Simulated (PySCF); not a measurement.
Isomers of C3H7NS, mass 89.030 u with the commonest isotopes. Method used: PBE0-D3(BJ)/def2-SVP geometry optimisation, gas phase (PySCF 2.14.0). One conformer each, none proved a minimum here; rigid rotors.

Question: Order these by rotational constant B, largest first.
A. `[CH3:1]/[N:2]=[CH:3]/[CH2:4][SH:5]` with N2–C3–C4–S5 115°, C3–C4–S5–H -63°
B. `[CH2:1]=[N:2][CH2:3][CH2:4][SH:5]` with C1–N2–C3–C4 123°, N2–C3–C4–S5 -67°, C3–C4–S5–H 65°
C. `[CH3:1][NH:2][C:3]([CH3:4])=[S:5]` with C1–N2–C3–C4 179°

Answer: C (3579 MHz), B (2422 MHz), A (1604 MHz).

Question: Order these by rotational constant A, largest first.
A. `[CH3:1]/[N:2]=[CH:3]/[CH2:4][SH:5]` with N2–C3–C4–S5 115°, C3–C4–S5–H -63°
B. `[CH2:1]=[N:2][CH2:3][CH2:4][SH:5]` with C1–N2–C3–C4 123°, N2–C3–C4–S5 -67°, C3–C4–S5–H 65°
C. `CN(C)C=S`
D. `[CH3:1][NH:2][C:3]([CH3:4])=[S:5]` with C1–N2–C3–C4 179°

Answer: A (14197 MHz), C (9046 MHz), B (7410 MHz), D (5001 MHz).

Question: Order these by dipole moment, smallest first.
A. `[CH3:1][NH:2][C:3]([CH3:4])=[S:5]` with C1–N2–C3–C4 179°
B. `CN(C)C=S`
C. `[CH2:1]=[N:2][CH2:3][CH2:4][SH:5]` with C1–N2–C3–C4 123°, N2–C3–C4–S5 -67°, C3–C4–S5–H 65°
D. `[CH3:1]/[N:2]=[CH:3]/[CH2:4][SH:5]` with N2–C3–C4–S5 115°, C3–C4–S5–H -63°

Answer: D (1.27 D), C (1.45 D), A (4.51 D), B (4.71 D).

```json
{"SMILES": "C=NCCS", "point group": "C1", "Ia (u·Å²)": "68.20", "Ib (u·Å²)": "208.68", "Ic (u·Å²)": "254.87", "κ": "-0.84", "μa (D)": "1.22", "μb (D)": "0.39", "μc (D)": "0.67"}
{"SMILES": "CN(C)C=S", "point group": "near Cs", "Ia (u·Å²)": "55.87", "Ib (u·Å²)": "208.79", "Ic (u·Å²)": "258.22", "κ": "-0.87", "μa (D)": "4.70", "μb (D)": "0.31", "μc (D)": "0.01"}
{"SMILES": "CNC(C)=S", "point group": "near Cs", "Ia (u·Å²)": "101.06", "Ib (u·Å²)": "141.20", "Ic (u·Å²)": "235.82", "κ": "0.01", "μa (D)": "3.02", "μb (D)": "3.35", "μc (D)": "0.02"}
{"SMILES": "C/N=C/CS", "point group": "C1", "Ia (u·Å²)": "35.60", "Ib (u·Å²)": "315.12", "Ic (u·Å²)": "330.10", "κ": "-0.99", "μa (D)": "1.11", "μb (D)": "0.08", "μc (D)": "0.62"}
```

Timing: 4 timed runs behind this (PBE0-D3(BJ)/def2-SVP geometry optimisation; inputs of 12 atoms) needed 17 to 41 s of wall time each, on one thread of Arm Neoverse V1 (where recorded). Some hosts were shared, so the times are rough.
